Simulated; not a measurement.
HO, SMILES `[OH+]` (charge 1, multiplicity 3).

Cartesian coordinates (Å):
```xyz
2

O      0.5203     0.0000     0.0000
H     -0.5203     0.0000     0.0000
```
Charge +1, spin multiplicity 3.

Give the CASSCF energy and the corrected energy for frozen-core fic-MRCISD+Q@CASSCF(2e,2o)/cc-pVTZ // B3LYP-D3(BJ)/def2-TZVP.


A triplet with two electrons in two orbitals is a single configuration, so both active orbitals are singly occupied and CASSCF here equals ROHF. The CASSCF energy is -74.9947 Ha. The corrected energy comes out as -75.1692 Ha and the weight of the reference is 0.960.
